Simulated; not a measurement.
Job for the program: R-PBE/def2-TZVPPD on H2S (SMILES S). Files ending in .json are basis or fitting sets from the Basis Set Exchange.

Input:
```yaml
crystal:
  periodic: [false, false, false]
  atoms:
    - {symbol: S, position_ang: [0.17902421, 0.15321057, -0.49990647]}
    - {symbol: H, position_ang: [0.31789063, -1.17979088, -0.42046149]}
    - {symbol: H, position_ang: [0.66804189, 0.33445388, 0.73996336]}
basis:
  gaussian:
    orbitals: def2-TZVPPD.json
hamiltonian:
  xc: {name: PBE}
scf: {lower_state_search: off}
```

The head of its log:

```
WARN dft: RAYON_NUM_THREADS=1 ignored (pool sized by the plan → 1); use --threads N
Functional definition: PBE
these checks for a lower state are left out or cut short: stability, starts, cluster_reference, orbital_swaps, neighbouring_geometries, increment
integrals: 0.01 GiB planned
436 factors; their error is unknown
mean field: 0.15 GiB planned
mean field evaluation 1: about -10862.7961 eV, gradient 1.6e1 eV
mean field evaluation 2: about -10862.7216 eV, gradient 1.9e1 eV
```

Question: Give the final energy of this run.

Answer: -399.2293 hartree.
